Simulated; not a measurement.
Input:

Input:
```yaml
crystal:
  periodic: [false, false, false]
  atoms:
    - {symbol: C, position_ang: [0.81479888, 1.92924708, -0.00777014]}
    - {symbol: C, position_ang: [0.71633025, 0.41681840, -0.00644526]}
    - {symbol: C, position_ang: [-0.68396967, -0.26204958, 0.00611309]}
    - {symbol: C, position_ang: [-0.64024257, -1.79586882, 0.00618996]}
    - {symbol: H, position_ang: [-1.63532024, -2.25614759, 0.01510746]}
    - {symbol: H, position_ang: [0.29747525, 2.33140678, 0.88496235]}
    - {symbol: H, position_ang: [0.28180331, 2.33087096, -0.89147906]}
    - {symbol: H, position_ang: [-0.09590746, -2.16573186, 0.88202235]}
    - {symbol: H, position_ang: [-0.11144236, -2.16626300, -0.87888645]}
    - {symbol: H, position_ang: [1.24186665, 0.00119532, -0.88684820]}
    - {symbol: H, position_ang: [1.25731985, 0.00172366, 0.86479926]}
    - {symbol: H, position_ang: [-1.24636938, 0.09676764, -0.86431870]}
    - {symbol: H, position_ang: [-1.23092689, 0.09729561, 0.88611510]}
basis:
  gaussian:
    orbitals: 6-31G*
total_charge: -1
magnetization: {spin_polarized: false}
correlation: {method: ccsd_t, electrons: outside_noble_gas}
```

Problem. Which total energy does the run end on?

Solution. -157.18018 Eh (CCSD(T)/6-31G*).

It need not be the lowest isomer of its formula. Whether it binds its extra electron was not tested at this geometry.
